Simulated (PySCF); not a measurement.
Predicted microwave data (PBE0/pcSseg-1 in PySCF (dipole) on a GFN2-xTB geometry, gas phase) for one isomer of C4H4O2:

```
Rotational constants : A = 9683, B = 2448, C = 1978 MHz
Dipole components    : |μa| = 0.23 D, |μb| = 1.84 D, |μc| = 0.00 D
Inertial defect      : -3.18 u·Å²
κ                    : -0.88
```

Task: Which candidate fits, each taken in the one conformer that was computed?
A. `[CH:1]#[C:2][C:3](=[O:4])[O:5][CH3:6]` with C2–C3–O5–C6 180°
B. `[CH2:1]=[C:2]([CH:3]=[O:4])[CH:5]=[O:6]` with C1–C2–C3–O4 0°, C1–C2–C5–O6 180°

Result: A. It is C#CC(=O)OC, an asymmetric top, point group Cs. The candidates at the same level (rigid rotor, commonest isotopes):

| SMILES | A (MHz) | B (MHz) | C (MHz) | μa (D) | μb (D) | μc (D) | Δ (u·Å²) | point group | rotor |
| --- | --- | --- | --- | --- | --- | --- | --- | --- | --- |
| C#CC(=O)OC | 9683 | 2448 | 1978 | 0.23 | 1.84 | 0.00 | -3.18 | Cs | asymmetric top |
| C=C(C=O)C=O | 6518 | 2846 | 1981 | 0.59 | 3.25 | 0.00 | 0.00 | Cs | asymmetric top |

`C=C(C=O)C=O` has A 33 % too low. In the right answer the mirror of this Cs structure is the ab plane, so μc vanishes by symmetry. No structure here is proved a minimum.

Cost: of two timed runs behind this (PBE0/pcSseg-1 NMR shielding; inputs of 10 atoms), the shorter needed 7.7 s of wall time and the longer 8.6 s, on one thread of Arm Neoverse V1 (where recorded). Some hosts were shared, so the times are rough.
